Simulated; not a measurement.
Geometry optimisation, RKS PBE0-D4/def2-SVP.

Input:

```yaml
crystal:
  periodic: [false, false, false]
  atoms:
    - { symbol: C, position_ang: [0.0045, -1.4755, 0.965] }
    - { symbol: C, position_ang: [0.4431, -0.4049, 0.2497] }
    - { symbol: O, position_ang: [1.6079, 0.2005, 0.5766] }
    - { symbol: C, position_ang: [-0.1472, 0.1774, -0.9712] }
    - { symbol: C, position_ang: [-0.7994, 1.5061, -0.6367] }
    - { symbol: O, position_ang: [-2.002, 1.7863, -0.6765] }
    - { symbol: H, position_ang: [-0.9558, -1.8994, 0.6774] }
    - { symbol: H, position_ang: [0.4986, -1.8151, 1.8187] }
    - { symbol: H, position_ang: [1.03656, -1.79939, 0.83064] }
    - { symbol: H, position_ang: [0.5, 0.2957, -1.7594] }
    - { symbol: H, position_ang: [-1.0366, -0.482, -1.3076] }
    - { symbol: H, position_ang: [-0.0531, 2.2972, -0.31] }
basis:
  gaussian: { orbitals: def2-SVP }
hamiltonian:
  xc: pbe0
  dispersion: d4
relax:
  f_tol: 0.02
  max_steps: 50
output:
  orbitals: {}
```

Run as:

```bash
$ dft run input.yaml --threads 2 --pin off --max-ram 3072MiB --backend cpu --events-out ev --progress --plain --runs-dir out
```

Q: Where does it end, and by what steps?

A: The run converged. After 18 steps the energy has fallen by 3.532 eV; H9 moved furthest, 1.05 Å. The start is strongly strained (largest force component 8 eV/Å).

```tsv
step	energy less start (eV)	largest force component (eV/Å)	accepted
0	0.0000	8.063	yes
1	-2.1400	4.601	yes
2	-3.0732	2.228	yes
3	-3.4297	0.586	yes
4	-3.3332	1.651	no
5	-3.4651	0.160	yes
6	-3.4730	0.071	yes
7	-3.4776	0.176	yes
8	-3.4810	0.368	yes
9	-3.5086	0.137	yes
10	-3.5250	0.102	yes
11	-3.4130	1.579	no
12	-3.5300	0.035	yes
13	-3.5305	0.125	yes
14	-3.5270	0.276	no
15	-3.5319	0.027	yes
16	-3.5319	0.024	yes
17	-3.5319	0.050	no
18	-3.5320	0.004	yes
```

```xyz
12
Properties=species:S:1:pos:R:3
C 0.289 -1.635 0.901
C 0.491 -0.225 0.423
O 1.200 0.567 0.996
C -0.245 0.180 -0.845
C -0.798 1.585 -0.773
O -1.842 1.912 -1.266
H -0.771 -1.789 1.163
H 0.920 -1.829 1.777
H 0.524 -2.351 0.097
H 0.515 0.183 -1.650
H -1.039 -0.518 -1.145
H -0.148 2.306 -0.220
```

Whether the end is a true minimum wasn't checked by a vibrational analysis.

Time of the run: 43 s on 2 threads of Intel(R) Xeon(R) Platinum 8488C (Sapphire Rapids) (shared host), peak memory 0.28 GiB.
